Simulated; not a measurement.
System: SiCl, net charge 0, doublet state. SMILES: [Si]Cl
Structure (B3LYP-D3(BJ)/def2-TZVP minimum search):
```xyz
2

Si     0.0000     0.0000    -1.1428
Cl     0.0000     0.0000     0.9411
```
Charge 0, spin multiplicity 2.

Wanted: enthalpy of formation at 298 K, in kcal/mol. Terms: frozen cores in correlated levels; no spin-orbit coupling; 6-31G* and kin with 6d, 5d where marked; UHF or UKS for open shells; non-relativistic. Basis-set limits of correlation are two-point, X^-3; Hartree-Fock from the larger set (for Q and 5 zeta extrapolated as (X+1)exp(-9√X)). Ab initio and DFT rows: single points at B3LYP-D3(BJ) geometries, with unscaled harmonic terms from B3LYP/6-31G* at its own minima, enthalpies of formation by atomisation with measured atoms.

```csv
species,coefficient,"E at B3LYP/6-31G*, Eh","E at B3LYP/def2-TZVPD, Eh","H(298 K) - E, kcal/mol"
[Si]Cl,+1,-749.66108,-749.72009,2.94
Cl atom,-1,-460.13624,-460.16775,-
Si atom,-1,-289.37173,-289.39218,-
```

The atoms take no thermal term, since their enthalpies of formation at 0 K are used: the result is the sum of coefficient times E, plus the molecule's thermal term, plus number times (enthalpy of formation minus H(298) - H(0)) over the atoms. Measured values of the atoms (G2/97 table in ASE), kcal/mol:

```json
[
 {"atom": "Cl", "number": "1", "enthalpy of formation of the gas at 0 K": "28.59", "H(298) - H(0) of the element's standard state": "1.10"},
 {"atom": "Si", "number": "1", "enthalpy of formation of the gas at 0 K": "106.60", "H(298) - H(0) of the element's standard state": "0.76"}
]
```

Coupled cluster is a level with limits of its own, used here on species with T1 under 0.025 (0.045 for open shells) and stable references: CCSD(T)/CBS(cc-pV(Q+d)Z,cc-pV(5+d)Z). Value to compare with, CCSD(T)/CBS(cc-pV(Q+d)Z,cc-pV(5+d)Z): 33.5 kcal/mol. 1 Eh = 627.5095 kcal/mol.

Work the quantity out at each level, and compare with CCSD(T)/CBS(cc-pV(Q+d)Z,cc-pV(5+d)Z).


- B3LYP/6-31G*: the sum of coefficient times E is -0.15311 Eh, or -96.08 kcal/mol; the thermal terms add 2.94; the atoms' measured terms add 133.33. Result: 40.2 kcal/mol. Its difference against CCSD(T)/CBS(cc-pV(Q+d)Z,cc-pV(5+d)Z) is 6.7 kcal/mol.
- B3LYP/def2-TZVPD: the sum of coefficient times E is -0.16016 Eh, or -100.50 kcal/mol; the thermal terms add 2.94; the atoms' measured terms add 133.33. Result: 35.8 kcal/mol. Its difference against CCSD(T)/CBS(cc-pV(Q+d)Z,cc-pV(5+d)Z) is 2.3 kcal/mol.
